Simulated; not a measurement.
Reaction: H2O2 (SMILES OO) → 2 HO (SMILES [OH], doublet) (the O-O bond breaks)
Each species at its own B3LYP-D3(BJ)/def2-TZVP minimum.

Property: bond dissociation energy (enthalpy at 298 K, B3LYP-D3(BJ) rigid-rotor harmonic-oscillator terms), in kcal/mol. UHF or UKS for unpaired electrons; spin-orbit terms are left out. CBS(X,Y): correlation extrapolated as X^-3, Hartree-Fock from the larger set (Q,5: extrapolated as (X+1)exp(-9√X)). A bracket is a step between two methods taken in the basis named. The functionals are non-relativistic, so their misses hold any scalar relativity. Double hybrids freeze cores in their MP2 part. '+ core + X2C': CCSD(T) terms for core correlation (cc-pwCVTZ) and scalar relativity (cc-pVTZ-DK).

CCSD(T)/CBS(cc-pVQZ,cc-pV5Z) + [CCSDT(Q) - CCSD(T)]/cc-pVTZ + [CCSDTQ - CCSDT(Q)]/cc-pVDZ + core + X2C gives 50.2 kcal/mol.

Q: What does PBE/def2-TZVPD give here, and how do the other levels compare?

A: PBE gives 57.6 kcal/mol, 7.4 kcal/mol above it. Differences of the others: r2SCAN/def2-TZVPD -3.8; B3LYP/def2-TZVPD -4.2; PBE0/def2-TZVPD -3.1; wB97M-V/def2-TZVPD -0.7; B2PLYP/def2-TZVPD -3.3; CCSD(T)/CBS(cc-pVQZ,cc-pV5Z) + core + X2C -0.1 kcal/mol. Nearer than PBE: r2SCAN/def2-TZVPD, B3LYP/def2-TZVPD, PBE0/def2-TZVPD, wB97M-V/def2-TZVPD, B2PLYP/def2-TZVPD, CCSD(T)/CBS(cc-pVQZ,cc-pV5Z) + core + X2C.
